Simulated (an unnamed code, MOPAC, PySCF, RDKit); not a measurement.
Dimer: C2H4 (SMILES C=C) (first 6 atoms) with C2H2 (SMILES C#C); geometry from B3LYP-D3(BJ)/def2-TZVP, rigid monomers moved along the line of their centres of mass till C2···H9 is 3.19 Å.
(charge 0, multiplicity 1):
```
atom    x (Å)    y (Å)    z (Å)
----  -------  -------  -------
C     -0.7172  -0.1881  -0.1177
C      0.6038  -0.0871  -0.1616
H     -1.3570   0.6850  -0.1639
H     -1.2126  -1.1480  -0.0357
H      1.2435  -0.9603  -0.1174
H      1.0992   0.8726  -0.2454
C      0.0778   0.1894   4.0313
C      0.1203   0.2882   5.2240
H      0.0402   0.1020   2.9702
H      0.1582   0.3756   6.2823
```

Monomers are frozen at their geometry in the pair; levels with a basis set take the counterpoise correction. Rows marked so take none. RDKit's UFF carries no charges.

Frozen-core correlation. CBS: X⁻³ extrapolation of the correlation energy, Hartree–Fock from the larger set. Rows in 6-31G* carry no dispersion term and start afresh at each structure (6-31G* with six Cartesian d functions). MP2/6-31G* freezes PySCF's default core. The state that PM6 reach isn't checked.

Run with the unnamed code (Gaussian orbitals); MOPAC for PM6 (differences of heats of formation); PySCF for 6-31G* rows; RDKit for the force fields.

```
level                                                     interaction energy (meV)
--------------------------------------------------------  ------------------------
UFF                                                                          -24.2
PM6                                                                          -14.4
HF/aug-cc-pVTZ                                                               -30.7
B3LYP/def2-TZVPPD                                                            -28.3
wB97M-V/def2-TZVPPD                                                          -53.3
MP2/6-31G* (no counterpoise)                                                 -78.2
SCS-MP2/aug-cc-pVDZ                                                          -44.5
CCSD(T)/aug-cc-pVDZ                                                            [?]
MP2/CBS(aug-cc-pVDZ, aug-cc-pVTZ) + ΔCCSD(T)/aug-cc-pVDZ                     -53.8
```

Question: Complete the blanks.

Answer: 
- CCSD(T)/aug-cc-pVDZ, interaction energy (meV): -48.7

The unnamed code is an electronic-structure program.
